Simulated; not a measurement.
We consider Ga₂S₃ (Cc, No. 9), described by PBE-D3(BJ) (PAW).

Settings: plane-wave cutoff 500 eV, scalar-relativistic PAW data made under PBE.

Computed at the level's own relaxed cell.

Question: What does this level give for the equilibrium volume per atom?

Answer: 
* **equilibrium volume per atom**: 21.37 Å³/atom

Static lattice: no zero-point or thermal effects.

Cost on a shared machine: about 8 core-minutes (a rough figure).

The program is an electronic-structure code.
